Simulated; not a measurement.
Rock-salt ScN, treated with r²SCAN (plane waves, PAW).

Numerical settings: plane-wave cutoff 560 eV, 14×14×14 k mesh, Fermi–Dirac smearing 0.01 eV, scalar-relativistic PAW data made under PBE.

Pressure at four volumes; x = ln(V/11.375 Å³). One pressure is withheld.

| V (Å³/atom) | x | P (GPa) |
|---|---|---|
| 10.693 | -0.0618 | ? |
| 10.920 | -0.0408 | 9.45 |
| 11.375 | 0.0000 | 0.00 |
| 12.058 | 0.0583 | -11.02 |

Problem. Pass a parabola P(x) through the three rows shown, estimate the bulk modulus and its pressure derivative near zero pressure, and predict the withheld pressure.

Solution. Slopes between the rows: (0.00 − (9.45))/(0.0000 − (-0.0408)) = -231.62 and (-11.02 − (0.00))/(0.0583 − (0.0000)) = -189.02 GPa. Their difference over the span 0.0991 is c = 42.60/0.0991 = 429.9 GPa, so P(x) = 9.45 + (-231.62)(x − (-0.0408)) + 429.9 (x − (-0.0408))(x − (0.0000)). At the middle row B = −dP/dx = −[-231.62 + 429.9 × 0.0408] = 214.1 GPa, and B′ = dB/dP = 2c/B = 4.0. At x = -0.0618 the parabola gives 14.87 GPa; the run gives 14.95 GPa. The Birch–Murnaghan fit to the energies at all volumes has B0 = 213 GPa and B′ = 4.1.
